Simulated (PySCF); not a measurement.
# triplet C4H6O: levels of theory compared

Wanted: a comparison of 6 runs (UHF/STO-3G, UHF/3-21G, UB3LYP/6-31G*, U-wB97M-V/def2-SVP, UB2PLYP/def2-SVP, USCS-MP2/def2-SVP) of triplet C4H6O. Input form: a Python script.

The calculation is run with PySCF 2.14.0.

3 further runs of the same task are left out: 3 set aside as unsound or not needed.

**1. The molecule**

C4H6O has 11 atoms, charge 0, and is taken as a triplet. SMILES of the parent species: `C1=COCC1`. The coordinates come from a GFN2-xTB relaxation. That shape belongs to the parent species and isn't relaxed for this state.

Bond lengths: C1–C2 1.324 Å, C2–O3 1.359 Å, O3–C4 1.430 Å, C1–C5 1.505 Å, C4–C5 1.541 Å, C1–H6 1.071 Å, C2–H7 1.074 Å, C4–H8 1.094 Å, C4–H9 1.094 Å, C5–H10 1.092 Å, C5–H11 1.092 Å. Some angles: C1–C2–O3 115.0°, C2–C1–C5 108.9°, C2–O3–C4 107.5°, O3–C4–C5 107.3°, C1–C5–C4 101.3°, C1–C2–H7 130.2°, O3–C2–H7 114.8°, C2–C1–H6 127.3°, C5–C1–H6 123.7°, O3–C4–H8 107.9°.

**2. The energy at UHF/STO-3G (run 1)**

File calc.py:

```python
from pyscf import gto, scf

mol = gto.M(
    atom='''
C      0.813357     1.854672    -0.942085
C      1.963312     1.364080     1.225790
O      1.137577    -0.744590     2.438692
C     -0.812072    -1.844222     0.924775
C     -1.141999    -0.153313    -1.423304
H      1.163901     3.404814    -2.193953
H      3.447144     2.368772     2.180026
H     -0.228884    -3.767490     0.436413
H     -2.527509    -1.948742     2.072841
H     -0.772785    -1.177961    -3.175836
H     -3.042043     0.643943    -1.543320
''',
    max_memory=1860,
    spin=2,
    unit='bohr',
    basis='sto-3g',
    verbose=3,
)

mf = scf.UHF(mol)
mf.conv_tol = 1e-10
mf.kernel()
if not mf.converged:
    mf = mf.newton().run(mf.mo_coeff, mf.mo_occ)

etot = mf.e_tot
print('E(%s) = %.9f' % ('HF', etot))
```

Command:

```bash
$ OMP_NUM_THREADS=1 python calc.py
```

Standard output:

```text
WARN: HOMO 0.204689666841383 >= LUMO -0.145525424952756

converged SCF energy = -226.805362374747  <S^2> = 2.0191662  2S+1 = 3.0127504
E(HF) = -226.805362375
```

Run time: 1 s. Hardware: 1 thread of AMD EPYC 7R43 (Zen 3), shared host; peak memory 0.098 GiB.

**3. A single-point energy at UHF/3-21G (run 2)**

File run.py:

```python
from pyscf import gto, scf

mol = gto.Mole()
mol.atom = '''
C      0.813357     1.854672    -0.942085
C      1.963312     1.364080     1.225790
O      1.137577    -0.744590     2.438692
C     -0.812072    -1.844222     0.924775
C     -1.141999    -0.153313    -1.423304
H      1.163901     3.404814    -2.193953
H      3.447144     2.368772     2.180026
H     -0.228884    -3.767490     0.436413
H     -2.527509    -1.948742     2.072841
H     -0.772785    -1.177961    -3.175836
H     -3.042043     0.643943    -1.543320
'''
mol.charge = 0
mol.verbose = 4
mol.spin = 2
mol.unit = 'bohr'
mol.max_memory = 1860
mol.basis = '3-21g'
mol.build()

myscf = scf.UHF(mol)
myscf.conv_tol = 1e-10
myscf.kernel()
if not myscf.converged:
    myscf = myscf.newton().run(myscf.mo_coeff, myscf.mo_occ)

e_tot = myscf.e_tot
print('E = %.10f Eh' % e_tot)
```

Command:

```bash
$ OMP_NUM_THREADS=1 python run.py
```

Standard output:

```text
PySCF version 2.14.0

[... 46 lines left out ...]
WARN: HOMO 0.102354314997193 >= LUMO -0.199900344014025
[... 62 lines left out ...]
converged SCF energy = -228.379905291663  <S^2> = 2.0220762  2S+1 = 3.0146815
E = -228.3799052917 Eh
```

It took 1.2 s on 1 thread of AMD EPYC 7R43 (Zen 3), shared host; peak memory 0.11 GiB.

Runs 3 to 5 aren't shown in full; the table further down has their settings and results.

**4. A single-point energy at USCS-MP2/def2-SVP (run 6)**

File run.py:

```python
from pyscf import gto, mp

mol = gto.Mole()
mol.atom = [
    ('C', (0.430410, 0.981450, -0.498530)),
    ('C', (1.038940, 0.721840, 0.648660)),
    ('O', (0.601980, -0.394020, 1.290500)),
    ('C', (-0.429730, -0.975920, 0.489370)),
    ('C', (-0.604320, -0.081130, -0.753180)),
    ('H', (0.615910, 1.801750, -1.160990)),
    ('H', (1.824150, 1.253500, 1.153620)),
    ('H', (-0.121120, -1.993670, 0.230940)),
    ('H', (-1.337500, -1.031230, 1.096900)),
    ('H', (-0.408940, -0.623350, -1.680580)),
    ('H', (-1.609780, 0.340760, -0.816690)),
]
mol.basis = 'def2-svp'
mol.max_memory = 1860
mol.spin = 2
mol.verbose = 3
mol.build()

mf = mol.UHF()
mf.conv_tol = 1e-10
mf.kernel()
if not mf.converged:
    mf = mf.newton().run(mf.mo_coeff, mf.mo_occ)

pt = mp.MP2(mf, frozen=5).run()
e_tot = mf.e_tot + 1.2 * pt.e_corr_os + pt.e_corr_ss / 3
print(f'total energy: {e_tot:.8f} hartree')
```

Command:

```bash
$ OMP_NUM_THREADS=1 python run.py
```

Standard output:

```text
WARN: HOMO 0.088709323728851 >= LUMO -0.206118641437894

converged SCF energy = -229.489255952798  <S^2> = 2.0228472  2S+1 = 3.015193
E(UMP2) = -230.166253239162  E_corr = -0.676997286363595
E(SCS-UMP2) = -230.155177562884  E_corr = -0.665921610085897
total energy: -230.15517756 hartree
```

It took 5.4 s on 1 thread of AMD EPYC 7R43 (Zen 3), shared host; peak memory 0.28 GiB.

**5. All runs side by side**

```csv
run,level,integration grid,nlc grid,energy (Eh),dipole moment (D) of the reference,HOMO energy (eV),LUMO energy (eV),wall time
1,UHF/STO-3G,–,–,-226.805362,1.47,-3.93,5.35,1 s
2,UHF/3-21G,–,–,-228.379905,2.18,-5.47,2.07,1.2 s
3,UB3LYP/6-31G* (spherical functions),5,–,-231.063934,1.64,-1.44,–,34 s
4,U-wB97M-V/def2-SVP,5,1,-230.789825,1.78,-4.06,-0.81,3.2 min
5,UB2PLYP/def2-SVP,5,–,-230.646358,1.83,-3.27,-1.21,38 s
6,USCS-MP2/def2-SVP,–,–,-230.155178,1.99,-5.56,1.90,5.4 s
```

**6. Results**

| quantity | value |
| --- | --- |
| run 6: total energy | -230.15518 Eh |
| run 6: dipole moment (Hartree–Fock density) | 1.99 D |
| run 6: HOMO energy (Hartree–Fock orbitals) (highest over α and β) | -5.56 eV |
| run 6: LUMO energy (Hartree–Fock orbitals) (lowest over α and β) | 1.90 eV |
| run 6: correlation energy (5 core orbitals frozen) | -665.9 mEh |
| run 6: ⟨S²⟩ of the reference determinant | 2.023 |

**Reading.** Over runs 1, 2, 3, 4, 5 the dipole moment (its size) runs from 1.47 D (UHF/STO-3G) to 2.18 D (UHF/3-21G). Totals of different functionals can't be ranked against each other. In run 1 the basis is minimal, so the values are rough. All runs together took 4.5 min, the longest 3.2 min.
